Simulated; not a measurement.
C2H2FNO can be A, `N#COCF`, or B, `NC(F)=C=O`.

Computed with an electronic-structure code on PBE0-D4/def2-TZVP structures; ΔE is electronic, products minus reactants. CCSD(T)/CBS is the MP2 limit (def2-TZVPP, def2-QZVPP) plus CCSD(T) − MP2 in def2-TZVPP, frozen cores. This one scheme is used for every species. Functionals use def2-TZVPP. B3LYP here is the variant with VWN-RPA as its local correlation; programs differ in this. Each species was taken in one conformer, which may not be the lowest.

A:

```xyz
7

N    -1.8504    0.1977    1.6685
C    -0.9233    0.4589    1.0352
O     0.1234    0.7901    0.3592
C     0.6116   -0.1912   -0.5432
F    -0.1832   -0.2405   -1.6316
H     1.6037    0.1558   -0.8276
H     0.6181   -1.1707   -0.0605
```

B:

```xyz
7

N     0.326   -0.393   -0.918
C    -0.171   -0.134    0.330
F    -0.702   -1.127    1.104
C    -0.151    1.087    0.826
O    -0.121    2.171    1.239
H     1.168   -0.949   -0.959
H    -0.348   -0.655   -1.623
```

Task: Which isomer does CCSD(T)/CBS put lower? Give the gap. (An estimate is asked.)

Result: The calculation gave: A, by 37.3 kJ/mol.

Task: Give E(B) − E(A) in kJ/mol with B3LYP, B2PLYP, MP2/def2-TZVPP, HF/def2-TZVPP, r2SCAN-D4, PBE0-D4, CCSD/def2-TZVPP. (An estimate is asked.)

Result: The calculation gave: B3LYP 18.4, B2PLYP 32.2, MP2/def2-TZVPP 47.6, HF/def2-TZVPP 62.4, r2SCAN-D4 12.7, PBE0-D4 11.8, CCSD/def2-TZVPP 48.1. None reverses the order clearly.

Largest T1 diagnostic: 0.016.

From PBE to PBE0 (25 % exact exchange), in def2-TZVPP and without D4, E(B) − E(A) moves by +11.8 kJ/mol. In def2-TZVPP, CCSD(T) changes the Hartree–Fock value by −17.7 kJ/mol (the triples alone add −3.3 kJ/mol) and MP2 changes it by −14.8 kJ/mol.

Wall-clock times of runs on species here (7 atoms): PBE0-D4/def2-TZVPP single point (2 runs), 1.8 to 2.4 s each; MP2/def2-QZVPP single point, 16 s; PBE0-D4/def2-TZVP relaxation (2 runs), 23 to 28 s each; PBE0-D4/def2-TZVP vibrational analysis, 87 s. They ran on 2 threads of AMD EPYC 7R13 or Arm Neoverse V1. The hosts were shared, so the times are rough. The program was a development build.
